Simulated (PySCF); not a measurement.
Magnetic shielding above rings: a mixed set.

NICS = −σ at a ghost point: NICS(0) at the centroid of the ring atoms, NICS(1) 1 Å to either side along the normal of their mean plane, zz for the tensor component along that normal. Level: GIAO PBE0/pcSseg-1 (PySCF, non-relativistic, gas phase) on the PBE0-D3(BJ)/def2-SVP geometries, one conformer each. Spin–orbit coupling is left out although an atom past zinc is present. Atom numbers follow the mapped SMILES.

Question: Order these rings by mean NICS(1)zz, lowest (most negative) first (ppm).
A. ring C3–C4–C5–C6–C7–C8 in `[N:1]#[C:2][c:3]1[cH:4][cH:5][cH:6][cH:7][cH:8]1`
B. ring P5–C7–C8–C9–C10 in `[CH3:1][CH:2]([CH3:3])[CH2:4][P:5]1(=[S:6])[CH2:7][CH:8]=[CH:9][CH2:10]1`
C. ring N6–Si7–N8–Si9 in `[CH3:1][CH2:2][C:3]([CH3:4])([CH3:5])[N:6]1[SiH2:7][NH:8][SiH2:9]1`
D. ring C3–C4–C5–C6–N7–C8 in `[CH:1]#[C:2][c:3]1[cH:4][cH:5][cH:6][n:7][cH:8]1`
E. ring Ge3–C4–C5–C6 in `[CH3:1][O:2][GeH:3]1[CH2:4][CH2:5][CH2:6]1`

Answer: A (-28.3), D (-27.0), B (-2.0), C (0.0), E (3.1).

```csv
SMILES,ring,NICS(0),NICS(1),NICS(1)zz,HOMA,rms pucker (Å),ring atoms with four or more neighbours
N#Cc1ccccc1,6-membered carbocycle; formal bonds all aromatic,-9.0,-11.4,-28.3,0.98,0.00,0
C#Cc1cccnc1,6-membered ring with N; formal bonds all aromatic,-7.5,-10.9,-27.0,0.97,0.00,0
CC(C)CP1(=S)CC=CC1,"5-membered ring with P; formal bonds 1 double, 4 single",-2.6,-3.1,-2.0,–,0.11,3
CCC(C)(C)N1[SiH2]N[SiH2]1,4-membered ring with 2 N and 2 Si; formal bonds all single,-8.9,-1.8,0.0,–,0.00,2
C[O][GeH]1[CH2]C[CH2]1,4-membered ring with Ge; formal bonds all single,-1.8,-1.6,3.1,–,0.13,4
```

NICS(0) gives another order. The isotropic NICS(1) gives the same order. HOMA uses Krygowski's 1993 parameters; it is left out where a ring has a four-coordinate atom, a triple bond, no multiple bond or a kind of bond without parameters. NICS(1) and NICS(1)zz are means over the two faces.

Run times: 5 timed runs behind this (PBE0/pcSseg-1 NMR shielding; inputs of 13 to 25 atoms) needed 13 s to 2.1 min of wall time each (median 24 s), on one thread of AMD EPYC 7R43 (where recorded). Some machines were shared with other jobs, which can slow a run.
